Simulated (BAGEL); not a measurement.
**C6H10 (1,5-hexadiene) at 3 levels**

Wanted: a comparison of 3 runs (HF/STO-3G, HF/3-21G, HF/6-31G*) of C6H10 (1,5-hexadiene). 

The results are computed with BAGEL 1.2.2.

1 further run of the same task is left out (set aside as unsound or not needed).

### 1 The system as given

The species is C6H10 (16 atoms), meant as a singlet with charge 0. SMILES: `C=CCCC=C`. One bond was lengthened or shortened from a relaxed shape.

Bond lengths: C1–C2 1.524 Å, C2–C3 1.492 Å, C3–C4 1.535 Å, C4–C5 1.492 Å, C5–C6 1.326 Å, C1–H7 1.086 Å, C1–H8 1.084 Å, C2–H9 1.090 Å, C3–H10 1.096 Å, C3–H11 1.094 Å, C4–H12 1.094 Å, C4–H13 1.098 Å, C5–H14 1.088 Å, C6–H15 1.086 Å, C6–H16 1.084 Å. Some angles: C1–C2–C3 125.3°, C2–C3–C4 113.0°, C3–C4–C5 112.9°, C4–C5–C6 124.8°, C1–C2–H9 118.9°, C3–C2–H9 115.8°, C2–C1–H7 121.3°, C2–C1–H8 121.6°, C2–C3–H10 109.0°, C2–C3–H11 109.9°.

### 2 The energy at HF/STO-3G (density fitting with cc-pvqz-jkfit) (run 1)

Input file calc.json:

```json
{ "bagel" : [

{
  "title" : "molecule",
  "basis" : "sto-3g",
  "df_basis" : "cc-pvqz-jkfit",
  "angstrom" : true,
  "geometry" : [
    { "atom" : "C", "xyz" : [       0.257393,      -0.474427,       2.613083 ] },
    { "atom" : "C", "xyz" : [       0.943840,       0.203280,       1.432960 ] },
    { "atom" : "C", "xyz" : [       1.128560,      -0.398790,       0.080420 ] },
    { "atom" : "C", "xyz" : [       0.437130,       0.401720,      -1.031730 ] },
    { "atom" : "C", "xyz" : [      -1.049630,       0.399030,      -0.911810 ] },
    { "atom" : "C", "xyz" : [      -1.882700,      -0.039610,      -1.844920 ] },
    { "atom" : "H", "xyz" : [      -0.148237,      -1.478167,       2.529793 ] },
    { "atom" : "H", "xyz" : [       0.154943,       0.020333,       3.572023 ] },
    { "atom" : "H", "xyz" : [       1.331560,       1.213960,       1.559060 ] },
    { "atom" : "H", "xyz" : [       2.200220,      -0.442710,      -0.147400 ] },
    { "atom" : "H", "xyz" : [       0.756580,      -1.427650,       0.077360 ] },
    { "atom" : "H", "xyz" : [       0.728040,      -0.000920,      -2.006170 ] },
    { "atom" : "H", "xyz" : [       0.803940,       1.435780,      -0.994230 ] },
    { "atom" : "H", "xyz" : [      -1.454160,       0.775520,       0.025570 ] },
    { "atom" : "H", "xyz" : [      -1.519180,      -0.429450,      -2.791320 ] },
    { "atom" : "H", "xyz" : [      -2.956900,      -0.023050,      -1.700950 ] }
  ]
},

{ "title" : "hf", "charge" : 0 },

{ "title" : "print", "file" : "orbitals.molden", "orbitals" : true }

]}
```

The run is started by

```bash
$ BAGEL_NUM_THREADS=1 BAGEL calc.json > calc.out
```

The program printed:

```text
* using 1 threads per process

  ===============================================================
  ===============================================================

  *** Geometry ***

  { "atom" : "C", "xyz" : [      0.486402,     -0.896537,      4.938011 ] },
  { "atom" : "C", "xyz" : [      1.783599,      0.384144,      2.707902 ] },
  { "atom" : "C", "xyz" : [      2.132669,     -0.753604,      0.151972 ] },
  { "atom" : "C", "xyz" : [      0.826056,      0.759141,     -1.949687 ] },
  { "atom" : "C", "xyz" : [     -1.983513,      0.754057,     -1.723071 ] },
  { "atom" : "C", "xyz" : [     -3.557787,     -0.074852,     -3.486394 ] },
  { "atom" : "H", "xyz" : [     -0.280127,     -2.793331,      4.780616 ] },
  { "atom" : "H", "xyz" : [      0.292800,      0.038424,      6.750145 ] },
  { "atom" : "H", "xyz" : [      2.516284,      2.294052,      2.946196 ] },
  { "atom" : "H", "xyz" : [      4.157813,     -0.836601,     -0.278546 ] },
  { "atom" : "H", "xyz" : [      1.429729,     -2.697868,      0.146189 ] },
  { "atom" : "H", "xyz" : [      1.375796,     -0.001739,     -3.791112 ] },
  { "atom" : "H", "xyz" : [      1.519226,      2.713231,     -1.878822 ] },
  { "atom" : "H", "xyz" : [     -2.747964,      1.465520,      0.048320 ] },
  { "atom" : "H", "xyz" : [     -2.870834,     -0.811543,     -5.274830 ] },
  { "atom" : "H", "xyz" : [     -5.587731,     -0.043558,     -3.214330 ] },

  Number of auxiliary basis functions:     1146

  Since a DF basis is specified, we compute 2- and 3-index integrals:
    o Being stored without compression. Storage requirement is 0.015 GB

  Number of basis functions:       40
  Number of electrons      :       46

    * METHOD: MOLECULE                             4.77

  *** RHF ***

  === Nuclear Repulsion ===
   213.7514248694

      * DIIS with orbital gradients will be used.

  === RHF iteration (sto-3g) ===
      0       -230.07559302          0.00737111           0.23
      1       -230.11425611          0.00269242           0.23
      2       -230.11754256          0.00140091           0.23
      3       -230.11842561          0.00018766           0.23
      4       -230.11844026          0.00002448           0.24
      5       -230.11844061          0.00001039           0.26
      6       -230.11844069          0.00000436           0.23
      7       -230.11844071          0.00000151           0.23
      8       -230.11844071          0.00000027           0.24
      9       -230.11844071          0.00000017           0.25
     10       -230.11844071          0.00000005           0.26
     11       -230.11844071          0.00000001           0.26
     12       -230.11844071          0.00000000           0.26
    * SCF iteration converged.

    * Permanent dipole moment:
           (   -0.122747,    -0.034001,     0.064942) a.u.

    * METHOD: HF                                   3.65

    * METHOD: PRINT                                0.02

  ===============================================================
```

Run time: 9 s. Hardware: 1 thread of AMD EPYC, shared host; peak memory 0.13 GiB.

### 3 A single-point energy at HF/3-21G (density fitting with cc-pvqz-jkfit) (run 2)

Input file input.json:

```json
{ "bagel": [

{
  "title": "molecule",
  "basis": "3-21g",
  "df_basis": "cc-pvqz-jkfit",
  "angstrom": true,
  "geometry": [
    { "atom": "C", "xyz": [    0.257393,   -0.474427,    2.613083 ] },
    { "atom": "C", "xyz": [    0.943840,    0.203280,    1.432960 ] },
    { "atom": "C", "xyz": [    1.128560,   -0.398790,    0.080420 ] },
    { "atom": "C", "xyz": [    0.437130,    0.401720,   -1.031730 ] },
    { "atom": "C", "xyz": [   -1.049630,    0.399030,   -0.911810 ] },
    { "atom": "C", "xyz": [   -1.882700,   -0.039610,   -1.844920 ] },
    { "atom": "H", "xyz": [   -0.148237,   -1.478167,    2.529793 ] },
    { "atom": "H", "xyz": [    0.154943,    0.020333,    3.572023 ] },
    { "atom": "H", "xyz": [    1.331560,    1.213960,    1.559060 ] },
    { "atom": "H", "xyz": [    2.200220,   -0.442710,   -0.147400 ] },
    { "atom": "H", "xyz": [    0.756580,   -1.427650,    0.077360 ] },
    { "atom": "H", "xyz": [    0.728040,   -0.000920,   -2.006170 ] },
    { "atom": "H", "xyz": [    0.803940,    1.435780,   -0.994230 ] },
    { "atom": "H", "xyz": [   -1.454160,    0.775520,    0.025570 ] },
    { "atom": "H", "xyz": [   -1.519180,   -0.429450,   -2.791320 ] },
    { "atom": "H", "xyz": [   -2.956900,   -0.023050,   -1.700950 ] }
  ]
},
{
  "title": "hf"
},
{
  "title": "print",
  "file": "orbitals.molden",
  "orbitals": true
}

]}
```

The run is started by

```bash
$ BAGEL_NUM_THREADS=1 BAGEL input.json > input.out
```

The program printed:

```text
* using 1 threads per process

  ===============================================================
  ===============================================================

  *** Geometry ***

  { "atom" : "C", "xyz" : [      0.486402,     -0.896537,      4.938011 ] },
  { "atom" : "C", "xyz" : [      1.783599,      0.384144,      2.707902 ] },
  { "atom" : "C", "xyz" : [      2.132669,     -0.753604,      0.151972 ] },
  { "atom" : "C", "xyz" : [      0.826056,      0.759141,     -1.949687 ] },
  { "atom" : "C", "xyz" : [     -1.983513,      0.754057,     -1.723071 ] },
  { "atom" : "C", "xyz" : [     -3.557787,     -0.074852,     -3.486394 ] },
  { "atom" : "H", "xyz" : [     -0.280127,     -2.793331,      4.780616 ] },
  { "atom" : "H", "xyz" : [      0.292800,      0.038424,      6.750145 ] },
  { "atom" : "H", "xyz" : [      2.516284,      2.294052,      2.946196 ] },
  { "atom" : "H", "xyz" : [      4.157813,     -0.836601,     -0.278546 ] },
  { "atom" : "H", "xyz" : [      1.429729,     -2.697868,      0.146189 ] },
  { "atom" : "H", "xyz" : [      1.375796,     -0.001739,     -3.791112 ] },
  { "atom" : "H", "xyz" : [      1.519226,      2.713231,     -1.878822 ] },
  { "atom" : "H", "xyz" : [     -2.747964,      1.465520,      0.048320 ] },
  { "atom" : "H", "xyz" : [     -2.870834,     -0.811543,     -5.274830 ] },
  { "atom" : "H", "xyz" : [     -5.587731,     -0.043558,     -3.214330 ] },

  Number of auxiliary basis functions:     1146

  Since a DF basis is specified, we compute 2- and 3-index integrals:
    o Being stored without compression. Storage requirement is 0.050 GB

  Number of basis functions:       74
  Number of electrons      :       46

    * METHOD: MOLECULE                             4.31

  *** RHF ***

  === Nuclear Repulsion ===
   213.7514248694

      * DIIS with orbital gradients will be used.

  === RHF iteration (3-21g) ===
      0       -231.54923898          0.01417951           0.43
      1       -231.64414495          0.00347653           0.41
      2       -231.65120228          0.00130461           0.41
      3       -231.65203154          0.00034554           0.41
      4       -231.65208230          0.00006096           0.41
      5       -231.65208668          0.00001963           0.42
      6       -231.65208702          0.00000993           0.43
      7       -231.65208711          0.00000498           0.46
      8       -231.65208715          0.00000126           0.43
      9       -231.65208715          0.00000050           0.45
     10       -231.65208715          0.00000018           0.47
     11       -231.65208715          0.00000011           0.44
     12       -231.65208715          0.00000003           0.42
     13       -231.65208715          0.00000001           0.42
    * SCF iteration converged.

    * Permanent dipole moment:
           (   -0.141705,    -0.032118,     0.053077) a.u.

    * METHOD: HF                                   7.07

    * METHOD: PRINT                                0.04

  ===============================================================
```

Run time: 12 s. Hardware: 1 thread of AMD EPYC, shared host; peak memory 0.23 GiB.

### 4 A single-point energy at HF/6-31G(d) (density fitting with cc-pvqz-jkfit, spherical functions) (run 3)

Edit calc.json of step 2 so:

```diff
@@ -4,3 +4,3 @@
   "title" : "molecule",
-  "basis" : "sto-3g",
+  "basis" : "6-31gs.json",
   "df_basis" : "cc-pvqz-jkfit",
@@ -27,5 +27,11 @@
 
-{ "title" : "hf", "charge" : 0 },
+{
+  "title" : "hf"
+},
 
-{ "title" : "print", "file" : "orbitals.molden", "orbitals" : true }
+{
+  "title" : "print",
+  "file" : "orbitals.molden",
+  "orbitals" : true
+}
```

The basis set 6-31G* is read from a file made from the Basis Set Exchange's data (not shown).

The run is started by

```bash
$ BAGEL_NUM_THREADS=1 BAGEL calc.json > calc.out
```

The program printed:

```text
* using 1 threads per process

  ===============================================================
  ===============================================================

  *** Geometry ***

  { "atom" : "C", "xyz" : [      0.486402,     -0.896537,      4.938011 ] },
  { "atom" : "C", "xyz" : [      1.783599,      0.384144,      2.707902 ] },
  { "atom" : "C", "xyz" : [      2.132669,     -0.753604,      0.151972 ] },
  { "atom" : "C", "xyz" : [      0.826056,      0.759141,     -1.949687 ] },
  { "atom" : "C", "xyz" : [     -1.983513,      0.754057,     -1.723071 ] },
  { "atom" : "C", "xyz" : [     -3.557787,     -0.074852,     -3.486394 ] },
  { "atom" : "H", "xyz" : [     -0.280127,     -2.793331,      4.780616 ] },
  { "atom" : "H", "xyz" : [      0.292800,      0.038424,      6.750145 ] },
  { "atom" : "H", "xyz" : [      2.516284,      2.294052,      2.946196 ] },
  { "atom" : "H", "xyz" : [      4.157813,     -0.836601,     -0.278546 ] },
  { "atom" : "H", "xyz" : [      1.429729,     -2.697868,      0.146189 ] },
  { "atom" : "H", "xyz" : [      1.375796,     -0.001739,     -3.791112 ] },
  { "atom" : "H", "xyz" : [      1.519226,      2.713231,     -1.878822 ] },
  { "atom" : "H", "xyz" : [     -2.747964,      1.465520,      0.048320 ] },
  { "atom" : "H", "xyz" : [     -2.870834,     -0.811543,     -5.274830 ] },
  { "atom" : "H", "xyz" : [     -5.587731,     -0.043558,     -3.214330 ] },

  Number of auxiliary basis functions:     1146

  Since a DF basis is specified, we compute 2- and 3-index integrals:
    o Being stored without compression. Storage requirement is 0.099 GB

  Number of basis functions:      104
  Number of electrons      :       46

    * METHOD: MOLECULE                             4.84

  *** RHF ***

  === Nuclear Repulsion ===
   213.7514248694

      * DIIS with orbital gradients will be used.

  === RHF iteration (6-31gs.json) ===
      0       -232.79240077          0.01272609           0.67
      1       -232.92739688          0.00388207           0.68
      2       -232.94031050          0.00132990           0.63
      3       -232.94184687          0.00019484           0.63
      4       -232.94188238          0.00007003           0.67
      5       -232.94188816          0.00001371           0.63
      6       -232.94188855          0.00000558           0.63
      7       -232.94188863          0.00000270           0.69
      8       -232.94188865          0.00000089           0.64
      9       -232.94188865          0.00000031           0.66
     10       -232.94188865          0.00000011           0.64
     11       -232.94188865          0.00000006           0.63
     12       -232.94188865          0.00000002           0.63
     13       -232.94188865          0.00000001           0.63
    * SCF iteration converged.

    * Permanent dipole moment:
           (   -0.148606,    -0.037344,     0.057737) a.u.

    * METHOD: HF                                  10.60

    * METHOD: PRINT                                0.07

  ===============================================================
```

It took 16 s on 1 thread of AMD EPYC, shared host; peak memory 0.33 GiB.

### 5 The series

| run | level | energy (Eh) | dipole moment (D) | HOMO energy (eV) | LUMO energy (eV) | wall time |
| --- | --- | --- | --- | --- | --- | --- |
| 1 | HF/STO-3G (density fitting with cc-pvqz-jkfit) | -230.118441 | 0.36 | -6.79 | 7.11 | 9 s |
| 2 | HF/3-21G (density fitting with cc-pvqz-jkfit) | -231.652087 | 0.39 | -8.73 | 3.84 | 12 s |
| 3 | HF/6-31G* (density fitting with cc-pvqz-jkfit, spherical functions) | -232.941889 | 0.42 | -8.62 | 3.82 | 16 s |

### 6 Outcome

| quantity | value |
| --- | --- |
| run 3: total energy | -232.94189 Eh |
| run 3: dipole moment | 0.42 D |
| run 3: HOMO energy | -8.62 eV |
| run 3: LUMO energy | 3.82 eV |
| run 3: HOMO–LUMO gap | 12.44 eV |

The dipole moment (its size) runs from 0.36 D (HF/STO-3G) to 0.42 D (HF/6-31G*). The HOMO–LUMO gap runs from 12.44 eV (HF/6-31G*) to 13.90 eV (HF/STO-3G). In run 1 the basis is minimal, so the values are rough. All runs together took 37 s, the longest 16 s.
